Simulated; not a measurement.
Breaking the N1–H2 bond and 2 like it together in NH3 (SMILES N) (multiplicity 1 held, fragments rigid). Energies count from the point at 1.014 Å.
Geometry at that point (charge 0, multiplicity 1):
```xyz
4

N      0.00036    -0.00091     0.11165
H     -0.58557    -0.73738    -0.26462
H     -0.34891     0.87822    -0.25226
H      0.93195    -0.13449    -0.26464
```

R- and RO- levels are restricted; in cc, def2 and unpolarised 6-31G sets they are followed outwards from rest. Unrestricted levels (U-) break spin symmetry where that is lower. Active spaces are followed from a long bond inwards. Curves can end on different states.

Cores are frozen in the correlated methods.

Codes used: the program with Gaussian orbitals. Each number belongs to the level named beside it.

**Question.** Estimate the energy at R = 3.243 Å that U-PBE/cc-pVTZ returns for this input.

**Answer.** 298.3 kcal/mol

**Question.** Predict the energy at R = 3.243 Å from R-wB97X-V/cc-pVTZ.

**Answer.** 525.7 kcal/mol

**Question.** Predict the energy at R = 3.243 Å from FIC-MRCISD+Q on CASSCF(6,6)/cc-pVTZ.

**Answer.** 286.8 kcal/mol

Doubts at one or more of the structures used: a spin-contaminated determinant (U-PBE/cc-pVTZ); a restricted determinant that unrestricted orbitals would lower (R-wB97X-V/cc-pVTZ).
